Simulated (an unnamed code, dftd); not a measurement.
Reaction: LiF (SMILES [Li][F]) → LiF+ (parent SMILES [Li][F], doublet) + e-
Each species at its own B3LYP-D3(BJ)/def2-TZVP minimum (unnamed code).

Wanted: adiabatic ionisation energy (0 K, harmonic B3LYP-D3(BJ) zero-point energies), in eV. UHF or UKS for unpaired electrons; spin-orbit terms are left out. Correlated methods leave the cores frozen. No relativity. CBS(X,Y): correlation extrapolated as X^-3, Hartree-Fock from the larger set. A bracket is a step between two methods taken in the basis named. Double hybrids freeze cores in their MP2 part. Full CI freezes restricted core orbitals, also for open shells; the composite that ends in it estimates full CI at the basis-set limit.

Measured: 11.30 eV (CCCBDB table in ASE).

```tsv
level	program	adiabatic ionisation energy (eV)	error against that value
HF/def2-QZVPP	unnamed code	8.94	-2.36
PBE-D4/def2-TZVPD	unnamed code + dftd4	11.22	-0.08
r2SCAN-D3(BJ)/def2-TZVPD	unnamed code + dftd3	10.89	-0.41
B2GP-PLYP-D4/def2-TZVPD	unnamed code + dftd4	10.99	-0.31
MP2/def2-SVP	unnamed code	10.36	-0.94
CCSD(T)/def2-SVP	unnamed code	10.11	-1.19
CCSD(T)/CBS(def2-TZVPP,def2-QZVPP)	unnamed code	11.01	-0.29
CCSDTQ/def2-SVP	unnamed code	10.12	-1.18
CCSD(T)/CBS(def2-TZVPP,def2-QZVPP) + [FCI - CCSD(T)]/def2-SVP	unnamed code	11.02	-0.28
CCSD(T)/CBS(def2-TZVPP,def2-QZVPP) + [CCSDT(Q) - CCSD(T)]/def2-QZVPP + [FCI - CCSDT(Q)]/def2-SVP	unnamed code	11.01	-0.29
```

The highest level lies far from the tabulated value, which was not checked at its source: another state or conformer, missing terms or a fault of the table are possible.
